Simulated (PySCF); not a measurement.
**BH (SMILES [BH]): B2PLYP/ccECP-cc-pVDZ (core potential)**

Aim: the vertical singlet–triplet gap of BH at B2PLYP/ccECP-cc-pVDZ (core potential), from 2 runs. Input form: a Python script.

Program for the calculation: PySCF 2.14.0.

12 further runs of the same task are left out: 12 set aside as unsound or not needed.

## (1) The structure to begin with

BH: 2 atoms, total charge 0, spin state singlet. As SMILES, `[BH]`. Geometry: the measured bond length.

Bond lengths: B1–H2 1.232 Å.

## (2) A single-point energy at B2PLYP/ccECP-cc-pVDZ (core potential)

The input, mol.xyz:

```xyz
2
BH
B      0.000000     0.000000     0.000000
H      0.000000     0.000000     1.232400
```

The input, calc.py:

```python
from pyscf import gto, dft, mp

molecule = gto.M(
    atom='mol.xyz',
    max_memory=1860,
    verbose=3,
    basis='ccecp-cc-pvdz',
    spin=0,
    ecp={'B': 'ccecp', 'H': 'ccecp'},
)

myscf = dft.RKS(molecule)
myscf.xc = '0.53*HF + 0.47*B88, 0.73*LYP'
myscf.grids.level = 5
myscf.conv_tol = 1e-10
myscf.kernel()
if not myscf.converged:
    myscf = myscf.newton().run(myscf.mo_coeff, myscf.mo_occ)

pt = mp.MP2(myscf).run()
e_tot = myscf.e_tot + 0.27 * pt.e_corr
print('PT2 part  %.8f' % (0.27 * pt.e_corr))
print(f'total energy: {e_tot:.8f} hartree')
```

Launch:

```sh
$ OMP_NUM_THREADS=1 python calc.py
```

Standard output:

```text
converged SCF energy = -3.19757516592365
E(RMP2) = -3.27571701951901  E_corr = -0.0781418535953629
E(SCS-RMP2) = -3.28752282960492  E_corr = -0.0899476636812664
PT2 part  -0.02109830
total energy: -3.21867347 hartree
```

Run time: 0.99 s. Hardware: 1 thread of Arm Neoverse V2, shared host; peak memory 0.16 GiB.

## (3) The triplet, same level

The input, run.py:

```python
from pyscf import gto, dft, mp

mol = gto.Mole()
mol.atom = 'B 0.000000 0.000000 0.000000; H 0.000000 0.000000 1.232400'
mol.verbose = 3
mol.basis = 'ccecp-cc-pvdz'
mol.spin = 2
mol.max_memory = 1860
mol.ecp = 'ccecp'
mol.build()

mf = dft.UKS(mol)
mf.xc = '0.53*HF + 0.47*B88, 0.73*LYP'
mf.grids.level = 5
mf.conv_tol = 1e-10
mf.kernel()
if not mf.converged:
    mf = mf.newton().run(mf.mo_coeff, mf.mo_occ)

pt = mp.MP2(mf).run()
etot = mf.e_tot + 0.27 * pt.e_corr
print('PT2 part  %.8f' % (0.27 * pt.e_corr))
print('E(%s) = %.9f' % ('B2PLYP', etot))
```

Launch:

```sh
$ OMP_NUM_THREADS=1 python run.py
```

Standard output:

```text
WARN: HOMO -0.0733864529859934 >= LUMO -0.218337730684939

converged SCF energy = -3.16679045783004  <S^2> = 2.0018132  2S+1 = 3.0012085
E(UMP2) = -3.21725524252289  E_corr = -0.0504647846928469
E(SCS-UMP2) = -3.21984190756471  E_corr = -0.0530514497346689
PT2 part  -0.01362549
E(B2PLYP) = -3.180415950
```

Wall time 1.8 s (1 thread of Arm Neoverse V2, shared host); peak memory 0.17 GiB.

## (4) Results

At B2PLYP/ccECP-cc-pVDZ (core potential):

```
                                                         quantity        value
                                            singlet: total energy  -3.21867 Eh
                                singlet: dipole moment (SCF part)       1.76 D
                       singlet: HOMO energy (SCF part's orbitals)     -7.63 eV
                       singlet: LUMO energy (SCF part's orbitals)     -0.75 eV
                     singlet: HOMO–LUMO gap (SCF part's orbitals)      6.88 eV
                                            triplet: total energy  -3.18042 Eh
                                triplet: dipole moment (SCF part)       0.21 D
triplet: HOMO energy (SCF part's orbitals) (highest over α and β)     -6.64 eV
 triplet: LUMO energy (SCF part's orbitals) (lowest over α and β)     -1.33 eV
                                                    triplet: ⟨S²⟩        2.002
                 vertical energy of the triplet above the singlet     1.041 eV
```

In words: At this shape the triplet lies 1.04 eV (24 kcal/mol) above the singlet.
